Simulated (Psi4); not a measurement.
**HF/def2-SVP (density fitting with cc-pvdz-jkfit, sweep point 2) run of BNH4 (SMILES BN)**

Aim: the vertical singlet–triplet gap of BNH4 at HF/def2-SVP (density fitting with cc-pvdz-jkfit, sweep point 2), from 2 runs. Input form: a Python script.

The calculation is run with Psi4 1.11.

2 further runs of the same task are left out: 2 set aside as unsound or not needed.

### 1 The molecule

The species is BNH4 (6 atoms), meant as a singlet with charge 0. As SMILES, `BN`. Geometry: relaxed at PBE0-D4/def2-TZVP.

Bond lengths: B1–N2 1.385 Å, B1–H3 1.197 Å, B1–H4 1.197 Å, N2–H5 1.006 Å, N2–H6 1.006 Å. Angles: B1–N2–H5 123.2°, B1–N2–H6 123.2°, N2–B1–H3 119.0°, N2–B1–H4 119.0°, H5–N2–H6 113.5°, H3–B1–H4 122.0°.

### 2 The energy at HF/def2-SVP (density fitting with cc-pvdz-jkfit, sweep point 2)

Contents of calc.py:

```python
import psi4

psi4.set_memory(1600000000)
psi4.set_num_threads(1)
psi4.core.set_output_file('run.log', False)

m = psi4.geometry("""
0 1
B     -0.24226289    -1.28425787    -0.04837699
N      0.27608899     1.28010048     0.02040904
H      0.42670016    -2.58514534     1.67713194
H     -1.34548500    -2.13293388    -1.83152256
H     -0.22979070     2.48253321    -1.36211459
H      1.19430691     2.11913888     1.45754576
units bohr
symmetry c1
""")

psi4.set_options({
    'basis': 'def2-SVP',
    'puream': True,
    'scf_type': 'df',
    'df_basis_scf': 'cc-pvdz-jkfit',
})

E = psi4.energy("hf")
print(f'hf energy: {E:.10f} Eh')
```

Command:

```
$ python calc.py
```

run.log, cut to the lines that bear on the results:

```text
[...]
  Running in c1 symmetry.
[...]
  Nuclear repulsion =   32.316093054913715
[...]
  Multiplicity = 1
[...]
  Nalpha       = 8
  Nbeta        = 8
[...]
    Number of basis functions: 48
[...]
   @DF-RHF iter   1:   -81.36936494323047   -6.92792e-01   7.43368e-03 ADIIS/DIIS
[...]
   @DF-RHF iter   8:   -81.43454830178942   -5.16089e-09   2.33602e-07 DIIS
[...]
    Orbital Energies [Eh]
    ---------------------
    Doubly Occupied:
       1A    -15.557784     2A     -7.589279     3A     -1.145136
       4A     -0.712172     5A     -0.683588     6A     -0.550155
       7A     -0.459691     8A     -0.439173
[...]
  @DF-RHF Final Energy:   -81.43454830178942
   => Energetics <=
    Nuclear Repulsion Energy =             32.3160930549137149
    One-Electron Energy =                -173.2273258689112652
    Two-Electron Energy =                  59.4766845122081236
    Total Energy =                        -81.4345483017894196
[...]
 Multipole Moments:
 ------------------------------------------------------------------------------------
     Multipole            Electronic (a.u.)      Nuclear  (a.u.)        Total (a.u.)
 ------------------------------------------------------------------------------------
 L = 1.  Multiply by 2.5417464519 to convert [e a0] to [Debye]
 Dipole X            :          0.0681913            0.0811556            0.1493469
 Dipole Y            :          0.3378468            0.4016450            0.7394918
 Dipole Z            :          0.0090867            0.0107185            0.0198051
 Magnitude           :                                                    0.7546820
[...]
```

Standard output:

```text
hf energy: -81.4345483018 Eh
```

Wall time 1.4 s (1 thread of Intel Xeon 6975P-C (Granite Rapids), shared host); peak memory 0.18 GiB.

### 3 The triplet at the same level

Contents of job.py:

```python
import psi4

psi4.set_memory('1600 MB')
psi4.set_num_threads(1)
psi4.core.set_output_file('output.dat', False)

geom = psi4.geometry("""
0 3
B     -0.24226289    -1.28425787    -0.04837699
N      0.27608899     1.28010048     0.02040904
H      0.42670016    -2.58514534     1.67713194
H     -1.34548500    -2.13293388    -1.83152256
H     -0.22979070     2.48253321    -1.36211459
H      1.19430691     2.11913888     1.45754576
units au
symmetry c1
""")

psi4.set_options({
    'basis': 'def2-SVP',
    'reference': 'uhf',
    'puream': True,
    'scf_type': 'df',
    'df_basis_scf': 'cc-pvdz-jkfit',
    'maxiter': 150,
})

result, w = psi4.energy("hf", return_wfn=True)
print(f'hf energy: {result:.10f} Eh')
```

Command:

```
$ python job.py
```

output.dat, cut to the lines that bear on the results:

```text
[...]
  Running in c1 symmetry.
[...]
  Nuclear repulsion =   32.316093054913715
[...]
  Multiplicity = 3
[...]
  Nalpha       = 9
  Nbeta        = 7
[...]
    Number of basis functions: 48
[...]
   @DF-UHF iter   1:   -81.07125238571638   -3.94680e-01   8.51614e-03 DIIS/ADIIS
[...]
   @DF-UHF iter  10:   -81.16741089334366   -7.26668e-09   3.18014e-07 DIIS
[...]
   @S^2 Observed:                2.020326469E+00
[...]
    Orbital Energies [Eh]
    ---------------------
    Alpha Occupied:
       1A    -15.518938     2A     -7.592168     3A     -1.133991
       4A     -0.775399     5A     -0.686483     6A     -0.597128
       7A     -0.574180     8A     -0.470726     9A     -0.180026
    Alpha Virtual:
      10A      0.183237    11A      0.235188    12A      0.244215
      13A      0.296569    14A      0.311091    15A      0.326687
      16A      0.409577    17A      0.462135    18A      0.739982
      19A      0.779973    20A      0.787697    21A      0.824375
      22A      0.995173    23A      1.048318    24A      1.054808
      25A      1.081237    26A      1.146045    27A      1.263121
[...]
  @DF-UHF Final Energy:   -81.16741089334366
   => Energetics <=
    Nuclear Repulsion Energy =             32.3160930549137149
    One-Electron Energy =                -173.0575176863178797
    Two-Electron Energy =                  59.5740137380605006
    Total Energy =                        -81.1674108933436571
  UHF NO Occupations:
  HONO-2 :    7  A 1.9919859
  HONO-1 :    8  A 1.0000000
[...]
 Multipole Moments:
 ------------------------------------------------------------------------------------
     Multipole            Electronic (a.u.)      Nuclear  (a.u.)        Total (a.u.)
 ------------------------------------------------------------------------------------
 L = 1.  Multiply by 2.5417464519 to convert [e a0] to [Debye]
 Dipole X            :         -0.0232567            0.0811556            0.0578989
 Dipole Y            :         -0.1162139            0.4016450            0.2854311
 Dipole Z            :         -0.0028027            0.0107185            0.0079158
 Magnitude           :                                                    0.2913517
[...]
```

Standard output:

```text
hf energy: -81.1674108933 Eh
```

Run time: 1.4 s. Hardware: 1 thread of Intel Xeon 6975P-C (Granite Rapids), shared host; peak memory 0.18 GiB.

### 4 Outcome

Level: HF/def2-SVP (density fitting with cc-pvdz-jkfit, sweep point 2).

| quantity | value |
| --- | --- |
| singlet: total energy | -81.43455 Eh |
| singlet: dipole moment | 1.92 D |
| singlet: HOMO energy | -11.95 eV |
| singlet: LUMO energy | 4.16 eV |
| singlet: HOMO–LUMO gap | 16.11 eV |
| triplet: total energy | -81.16741 Eh |
| triplet: dipole moment | 0.74 D |
| triplet: HOMO energy (highest over α and β) | -4.90 eV |
| triplet: LUMO energy (lowest over α and β) | -2.51 eV |
| triplet: ⟨S²⟩ | 2.020 |
| vertical energy of the triplet above the singlet | 7.269 eV |

What this shows: At this shape the triplet lies 7.27 eV (701 kJ/mol) above the singlet.
